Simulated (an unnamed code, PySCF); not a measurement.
Reaction: CF4 (SMILES FC(F)(F)F) → CF3 (SMILES F[C](F)F, doublet) + F (doublet) (the C-F bond breaks)
Each species at its own B3LYP-D3(BJ)/def2-TZVP minimum (unnamed code).

Wanted: bond dissociation energy (enthalpy at 298 K, ideal-gas terms from PySCF's Hessians at B3LYP-D3(BJ)/def2-TZVP), in kcal/mol. UHF or UKS for unpaired electrons; spin-orbit terms are left out. CBS(X,Y): correlation extrapolated as X^-3, Hartree-Fock from the larger set. A bracket is a step between two methods taken in the basis named. The functionals are non-relativistic, so their misses hold any scalar relativity. '+ core + X2C': CCSD(T) terms for core correlation (cc-pwCVTZ) and scalar relativity (cc-pVTZ-DK).

From measured enthalpies of formation at 298 K: 130.2 kcal/mol (Active Thermochemical Tables 1.112 (ions: stationary electron), as tabulated in the package chemicals). The calculations leave out spin-orbit terms.

How far off this value is PBE/def2-TZVPD (unnamed code), in which direction, and which of these levels come nearer: r2SCAN/def2-TZVPD, B3LYP/def2-TZVPD, CCSD(T)/CBS(cc-pVTZ,cc-pVQZ) + core + X2C?

PBE gives 129.2 kcal/mol, 1.0 kcal/mol below it. Errors of the others: r2SCAN/def2-TZVPD (unnamed code) -4.4; B3LYP/def2-TZVPD (unnamed code) -7.1; CCSD(T)/CBS(cc-pVTZ,cc-pVQZ) + core + X2C (unnamed code) 1.0; CCSD(T)/CBS(cc-pVTZ,cc-pVQZ) + [CCSDT(Q) - CCSD(T)]/cc-pVDZ + core + X2C (unnamed code) 1.0 kcal/mol. Nearer than PBE: none as computed, but the CCSD(T) level ties with it to the digit shown, from the other side. The spin-orbit terms left out would stabilise the F atom and lower every computed value, which brings CCSD(T) nearer to the measured one and takes PBE further from it.
